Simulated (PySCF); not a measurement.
Magnetic shielding above rings: a mixed set.

NICS = −σ at a ghost point: NICS(0) at the centroid of the ring atoms, NICS(1) 1 Å to either side along the normal of their mean plane, zz for the tensor component along that normal. Level: GIAO PBE0/pcSseg-1 (PySCF, non-relativistic, gas phase) on the GFN2-xTB geometries, one conformer each. Atom numbers follow the mapped SMILES.

Question: Order these rings by mean NICS(1)zz, lowest (most negative) first (ppm).
A. ring C2–C3–P4–C5–C6–C8 in `[CH3:1][c:2]1[cH:3][p:4][cH:5][c:6]([CH3:7])[c:8]1[C:9]#[N:10]`
B. ring C5–C6–Si7–O8–Si9 in `[CH3:1][C:2]([CH3:3])([CH3:4])[C@@H:5]1[CH2:6][SiH2:7][O:8][SiH2:9]1`
C. ring N4–N5–C6–P7–C8 in `[CH2:1]=[CH:2][CH2:3][n:4]1[n:5][cH:6][p:7][c:8]1[F:9]`
D. ring Si6–C7–Si8–Si9 in `[H]/[N:1]=[CH:2]\[C:3]([F:4])([F:5])[Si@@H:6]1[CH2:7][SiH2:8][SiH2:9]1`
E. ring C3–C4–C5–C6–C7–C8 in `[CH:1]#[C:2][c:3]1[cH:4][cH:5][cH:6][cH:7][cH:8]1`
F. ring C5–C6–C7–C8–C9 in `[CH3:1][Si@@H:2]([O:3][SiH3:4])[CH:5]1[CH2:6][CH2:7][CH2:8][CH2:9]1`
G. ring N2–C3–C4–P5–C6 in `[CH3:1][n:2]1[cH:3][cH:4][p:5][c:6]1[SiH3:7]`

Answer: G (-28.9), E (-27.9), C (-26.1), A (-24.1), F (-4.9), B (-1.6), D (4.3).

```
                               SMILES                                                       ring  NICS(0)  NICS(1)  NICS(1)zz  HOMA  rms pucker (Å)  ring atoms with four or more neighbours
                       Cn1ccpc1[SiH3]    5-membered ring with N and P; formal bonds all aromatic    -12.6    -11.6      -28.9  0.84            0.00                                        0
                          C#Cc1ccccc1           6-membered carbocycle; formal bonds all aromatic     -8.6    -11.2      -27.9  0.99            0.00                                        0
                         C=CCn1ncpc1F  5-membered ring with 2 N and P; formal bonds all aromatic    -12.8    -11.3      -26.1  0.87            0.00                                        0
                      Cc1cpcc(C)c1C#N          6-membered ring with P; formal bonds all aromatic     -7.3    -10.3      -24.1  0.92            0.00                                        0
             C[Si@@H](O[SiH3])C1CCCC1             5-membered carbocycle; formal bonds all single     -5.8     -4.3       -4.9     –            0.18                                        5
       CC(C)(C)[C@@H]1C[SiH2]O[SiH2]1   5-membered ring with O and 2 Si; formal bonds all single     -5.3     -3.0       -1.6     –            0.15                                        4
[H]/N=C\C(F)(F)[Si@@H]1C[SiH2][SiH2]1         4-membered ring with 3 Si; formal bonds all single      1.2     -0.9        4.3     –            0.09                                        4
```

NICS(0) gives another order. The isotropic NICS(1) gives another order. Over the 4 rings with a HOMA value its correlation coefficient with NICS(1)zz is 0.14. HOMA uses Krygowski's 1993 parameters; it is left out where a ring has a four-coordinate atom, a triple bond, no multiple bond or a kind of bond without parameters. NICS(1) and NICS(1)zz are means over the two faces.

Timing: 7 timed runs behind this (PBE0/pcSseg-1 NMR shielding; inputs of 14 to 25 atoms) took 16 to 77 s of wall time each (median 35 s), on one thread of Arm Neoverse N1 (where recorded). Some machines were shared with other jobs.
